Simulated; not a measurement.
C4H6, SMILES `[CH]1C[CH]C1` (charge 0, multiplicity 3).

Z-matrix (Å, degrees):
```
C
H 1 1.0799
C 1 1.5082 2 133.15
H 3 1.1020 1 116.05 2 62.61
H 3 1.1021 4 105.91 1 130.42
C 3 1.5082 4 116.05 5 130.42
H 6 1.0799 3 133.15 4 -62.62
C 6 1.5082 7 133.15 3 -179.85
H 8 1.1020 6 116.05 7 62.62
H 8 1.1021 9 105.91 1 -130.42
```
Charge 0, spin multiplicity 3.

Frozen-core energies in 6-31g from the program at a geometry from B3LYP-D3(BJ)/def2-TZVP; the HF reference has <S^2> = 2.04 and the T1 diagnostic is 0.010.

| level | energy (Ha) | difference from CCSDT(Q) (mHa) |
|---|---|---|
| HF | -154.77456 | 369.82 |
| MP2 | -155.08559 | 58.78 |
| CCSD | -155.13417 | 10.21 |
| CCSD(T) | -155.14291 | 1.47 |
| CCSDT(Q) | -155.14438 | 0.00 |
